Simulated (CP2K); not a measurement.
**HF/STO-3G run of C4H2 (1,3-butadiyne)**

Aim: the vertical singlet–triplet gap of C4H2 (1,3-butadiyne) at HF/STO-3G, from 2 runs. 

The calculation is run with CP2K 2026.2.

2 further runs of the same task are left out: 1 that didn't finish, 1 set aside as unsound or not needed.

## Step 1: The structure to begin with

C4H2 has 6 atoms, charge 0, and is taken as a singlet. SMILES: `C#CC#C`. The coordinates come from a PBE0-D4/def2-TZVP relaxation.

Bond lengths: C1–C2 1.205 Å, C2–C3 1.364 Å, C3–C4 1.205 Å, C1–H5 1.064 Å, C4–H6 1.064 Å. Angles: C1–C2–C3 180.0°, C2–C3–C4 180.0°, C2–C1–H5 180.0°, C3–C4–H6 180.0°.

## Step 2: A single-point energy at HF/STO-3G

File calc.inp:

```
&GLOBAL
 PROJECT_NAME calc
 RUN_TYPE ENERGY
 PRINT_LEVEL MEDIUM
&END

&FORCE_EVAL
 METHOD Quickstep
 &DFT
  BASIS_SET_FILE_NAME ./sto_3g.basis
  POTENTIAL_FILE_NAME POTENTIAL
  &QS
   METHOD GAPW
   EPS_DEFAULT 1.0E-10
  &END
  &MGRID
   CUTOFF 280
   REL_CUTOFF 50
   NGRIDS 4
  &END
  &POISSON
   PERIODIC NONE
   POISSON_SOLVER MULTIPOLE
  &END
  ! self-consistent field
  &SCF
   SCF_GUESS ATOMIC
   EPS_SCF 1.0E-07
   MAX_SCF 150
   ADDED_MOS 10
   &DIAGONALIZATION
    ALGORITHM STANDARD
   &END
   &MIXING
    METHOD DIRECT_P_MIXING
    ALPHA 0.4
   &END
  &END
  ! functional
  &XC
   &XC_FUNCTIONAL NONE
   &END
   &HF
    FRACTION 1
    &SCREENING
     EPS_SCHWARZ 1.0E-10
    &END
    &MEMORY
     MAX_MEMORY 1050
    &END
   &END
  &END
  ! extra output
  &PRINT
   &MOMENTS
    PERIODIC F
    REFERENCE COM
    MAX_MOMENT 1
   &END
   &MO ON
    ENERGIES T
    OCCUPATION_NUMBERS T
    NDIGITS 6
    &EACH
     QS_SCF 0
    &END
    ADD_LAST NUMERIC
   &END
   &LOWDIN ON
   &END
   &HIRSHFELD OFF
   &END
  &END
 &END
 ! structure
 &SUBSYS
  &CELL
   ABC 11.4 10.4 8.8
   PERIODIC NONE
  &END
  &COORD
   C      1.419140    -1.102190     0.574700
   C      0.512970    -0.398530     0.207720
   C     -0.513080     0.398350    -0.207780
   C     -1.419150     1.102170    -0.574710
   H      2.219890    -1.723930     0.898960
   H     -2.219770     1.724120    -0.898890
  &END
  &TOPOLOGY
   &CENTER_COORDINATES
   &END
  &END
  &KIND C
   BASIS_SET STO-3G
   POTENTIAL ALL
   LEBEDEV_GRID 194
   RADIAL_GRID 100
  &END
  &KIND H
   BASIS_SET STO-3G
   POTENTIAL ALL
   LEBEDEV_GRID 194
   RADIAL_GRID 100
  &END
 &END
&END
```

Started as:

```bash
$ OMP_NUM_THREADS=1 cp2k.psmp -i calc.inp > calc.out 2>&1
```

Log (excerpt; [...] marks lines left out):

```text
CP2K| version string:                                       CP2K version 2026.2
[...]
 GLOBAL| Method name                                                        CP2K
[...]
 GLOBAL| Run type                                                         ENERGY
[...]
 *** WARNING in qs_environment.F:2210 :: More added MOs requested than     ***
 *** available. The full set of unoccupied MOs will be used. Use           ***
 *** 'ADDED_MOS -1' to always use all available MOs and to get rid of this ***
[...]
 DFT| Spin restricted Kohn-Sham (RKS) calculation                            RKS
 DFT| Multiplicity                                                             1
[...]
 DFT| Charge                                                                   0
[...]
 QS| Method:                                                                GAPW
[...]
 QS| Density cutoff [a.u.]:                                                140.0
[...]
 QS| Relative density cutoff [a.u.]:                                        25.0
[...]
                             - Atoms:                                          6
[...]
                             - Spherical basis functions:                     22
[...]
 Number of electrons:                                                         26
[...]
     1 P_Mix/Diag. 0.40E+00    0.3     1.33397496      -150.9132779376 -1.51E+02
[...]
    15 DIIS/Diag.  0.25E-07    0.2     0.00000003      -150.5913723103  0.00E+00
  *** SCF run converged in    15 steps ***
[...]
  Overlap energy of the core charge distribution:               0.00013062812624
  Self energy of the core charge distribution:               -119.27193439394364
  Core Hamiltonian energy:                                    -26.63061743859016
  Hartree energy:                                              49.94712210581038
  Exchange-correlation energy:                                  0.00000000000000
  Hartree-Fock Exchange energy:                               -21.40324840358778
[...]
                     Mulliken Population Analysis
 #  Atom  Element  Kind  Atomic population                           Net charge
       1     C        1          6.083421                             -0.083421
       2     C        1          6.033842                             -0.033842
       3     C        1          6.033841                             -0.033841
       4     C        1          6.083421                             -0.083421
       5     H        2          0.882738                              0.117262
       6     H        2          0.882738                              0.117262
 # Total charge                             26.000000                  0.000000
[...]
  Dipole moment [Debye]
    X=  0.7626290E-04 Y=  0.1301279E-03 Z=  0.4706024E-04  Total=      0.0001580
 ENERGY| Total FORCE_EVAL ( QS ) energy [hartree]           -150.591372310289074
[...]
```

Wall time 4.2 s (1 thread of Arm Neoverse V2, shared host); peak memory 0.53 GiB.

## Step 3: The triplet, same level

File calc.inp:

```
&GLOBAL
  PROJECT calc
  RUN_TYPE ENERGY
  PRINT_LEVEL MEDIUM
&END

&FORCE_EVAL
  METHOD QS
  &DFT
    BASIS_SET_FILE_NAME ./sto_3g.basis
    POTENTIAL_FILE_NAME POTENTIAL
    MULTIPLICITY 3
    UNRESTRICTED_KOHN_SHAM T
    &QS
      METHOD GAPW
      EPS_DEFAULT 1.0E-10
    &END
    &MGRID
      CUTOFF 280
      REL_CUTOFF 50
      NGRIDS 4
    &END
    &POISSON
      PERIODIC NONE
      POISSON_SOLVER MULTIPOLE
    &END
    &SCF
      SCF_GUESS ATOMIC
      EPS_SCF 1.0E-06
      MAX_SCF 50
      &OT
        MINIMIZER CG
        PRECONDITIONER FULL_ALL
      &END
      &OUTER_SCF
        EPS_SCF 1.0E-06
        MAX_SCF 10
      &END
    &END
    &XC
      &XC_FUNCTIONAL NONE
      &END
      &HF
        FRACTION 1
        &SCREENING
          EPS_SCHWARZ 1.0E-10
        &END
        &MEMORY
          MAX_MEMORY 1050
        &END
      &END
    &END
    &PRINT
      &MOMENTS
        PERIODIC F
        REFERENCE COM
        MAX_MOMENT 1
      &END
      &MO_CUBES
        NLUMO 3
        NHOMO -1
        WRITE_CUBE F
      &END
      &LOWDIN ON
      &END
      &HIRSHFELD OFF
      &END
      &MO_MOLDEN ON
        NDIGITS 8
        NLUMO 3
      &END
    &END
  &END
  &SUBSYS
    &CELL
      ABC 11.4 10.4 8.8
      PERIODIC NONE
    &END
    &COORD
      SCALED T
      C    0.62448070   0.39401106   0.56530284
      C    0.54499211   0.46167067   0.52360057
      C    0.45498772   0.53829375   0.47638466
      C    0.37550789   0.60596875   0.43468807
      H    0.69472193   0.33422837   0.60215057
      H    0.30527807   0.66577163   0.39784943
    &END
    &KIND C
      BASIS_SET STO-3G
      POTENTIAL ALL
      LEBEDEV_GRID 194
      RADIAL_GRID 100
    &END
    &KIND H
      BASIS_SET STO-3G
      POTENTIAL ALL
      LEBEDEV_GRID 194
      RADIAL_GRID 100
    &END
  &END
&END
```

Started as:

```bash
$ OMP_NUM_THREADS=1 cp2k.psmp -i calc.inp > calc.out 2>&1
```

Log (excerpt; [...] marks lines left out):

```text
CP2K| version string:                                       CP2K version 2026.2
[...]
 GLOBAL| Method name                                                        CP2K
[...]
 GLOBAL| Run type                                                         ENERGY
[...]
 DFT| Spin unrestricted (spin-polarized) Kohn-Sham calculation               UKS
 DFT| Multiplicity                                                             3
[...]
 DFT| Charge                                                                   0
[...]
 QS| Method:                                                                GAPW
[...]
 QS| Density cutoff [a.u.]:                                                140.0
[...]
 QS| Relative density cutoff [a.u.]:                                        25.0
[...]
                             - Atoms:                                          6
[...]
                             - Spherical basis functions:                     22
[...]
 Number of electrons:                                                         14
[...]
     1 OT CG       0.15E+00    0.4     0.22839039      -142.8521868937 -1.43E+02
[...]
    48 OT CG       0.82E+00    0.3     0.00000084      -150.4229425037 -3.63E-10
  *** SCF run converged in    48 steps ***
[...]
  Overlap energy of the core charge distribution:               0.00013062818731
  Self energy of the core charge distribution:               -119.27193439394364
  Core Hamiltonian energy:                                    -26.09088260779252
  Hartree energy:                                              49.68864352816500
  Exchange-correlation energy:                                  0.00000000000000
  Hartree-Fock Exchange energy:                               -21.58843969572609
[...]
  Dipole moment [Debye]
    X=  0.3594939E+00 Y= -0.2792083E+00 Z=  0.1458901E+00  Total=      0.4779927
[...]
 HOMO - LUMO gap [eV] :   11.518711
 ENERGY| Total FORCE_EVAL ( QS ) energy [hartree]           -150.422942503742149
[...]
```

It took 29 s on 1 thread of Arm Neoverse V2, shared host; peak memory 0.56 GiB.

## Step 4: Summary of results

Level: HF/STO-3G.

```
                                        quantity          value
                           singlet: total energy  -150.59137 Eh
                          singlet: dipole moment         0.00 D
                            singlet: HOMO energy       -8.20 eV
                            singlet: LUMO energy        7.50 eV
                          singlet: HOMO–LUMO gap       15.69 eV
                           triplet: total energy  -150.42294 Eh
                          triplet: dipole moment         0.48 D
     triplet: HOMO energy (highest over α and β)       -3.93 eV
      triplet: LUMO energy (lowest over α and β)        3.57 eV
                                   triplet: ⟨S²⟩          2.356
vertical energy of the triplet above the singlet       4.583 eV
```

In words: At this shape the triplet lies 4.58 eV (106 kcal/mol) above the singlet. In a minimal basis such a difference can be off by several eV, whatever the method. ⟨S²⟩ (triplet) is 2.36 where a pure triplet has 2.00: the reference is spin-contaminated. The shape has a centre of inversion, so the dipole (triplet) should vanish: the solution has broken the symmetry.
